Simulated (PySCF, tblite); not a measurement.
Isomers of C5H11P, one GFN2-xTB conformer each. Single-point energies are computed at PBE0/pcSseg-1 (PySCF, gas phase, no added dispersion term), electronic only.

Question: Rank them by PBE0/pcSseg-1 energy, lowest first (kcal/mol).
A. `[CH2:1]=[CH:2][PH:3][CH:4]([CH3:5])[CH3:6]` with C1–C2–P3–C4 -118°, C2–P3–C4–C5 53°
B. `[CH2:1]=[CH:2][PH:3][CH2:4][CH2:5][CH3:6]` with C1–C2–P3–C4 -120°, C2–P3–C4–C5 169°, P3–C4–C5–C6 176°

Answer: A (0.0), B (0.3).

Neighbours under 2.5 kcal/mol apart (C=CPC(C)C and C=CPCCC) can change places with a better method, another conformer or zero-point energy. GFN2-xTB itself gives, in the same order: 0.0, 0.8. Both levels put the same isomer lowest.

Question: Which frontier levels, dipoles and rotational constants go with these structures?

Answer: 
```tsv
SMILES	HOMO (eV, PBE0/pcSseg-1)	LUMO (eV)	dipole (D)	A, B, C (MHz)
C=CPC(C)C	-6.58	-0.13	1.33	5096, 1769, 1449
C=CPCCC	-6.61	-0.08	1.26	8136, 1127, 1060
```

Question: What happens when harmonic zero-point energies from GFN2-xTB frequencies are added?

Answer: 
```json
{"SMILES": "C=CPC(C)C", "ZPE (kcal/mol)": "89.9", "electronic (kcal/mol)": "0.0", "with ZPE (kcal/mol)": "0.0"}
{"SMILES": "C=CPCCC", "ZPE (kcal/mol)": "90.0", "electronic (kcal/mol)": "0.3", "with ZPE (kcal/mol)": "0.4"}
```

The zero-point energies span 0.1 kcal/mol. The order is unchanged.

Wall-clock times with 17 atoms in the input, where recorded: PBE0/pcSseg-1 NMR shielding in PySCF (2 runs), 15 to 90 s each. They ran on one thread of Arm Neoverse V2 (where recorded). Some hosts were shared, so the times are rough.
